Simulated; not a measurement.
We consider rhombohedral A7 Bi, described by r²SCAN (PAW).

Numerical settings: plane-wave cutoff 600 eV, 12×12×12 k mesh, Fermi–Dirac smearing 0.1 eV, finite displacements, scalar-relativistic PAW data made under PBE.

Computed at the level's own relaxed cell.

Harmonic phonon frequencies (cm⁻¹; i marks an imaginary mode):

| q point | frequencies |
|---|---|
| Γ | 0 0 0 88 88 114 |
| T | ? |
| L | 43 53 56 105 105 114 |

Question: What belongs in the gaps?

Answer: 
- T, frequencies: 32 32 47 110 110 123

No imaginary mode appears at these points.

Note: the cell comes from a level without a dispersion term, which matters for the spacing of layers, chains or molecules.
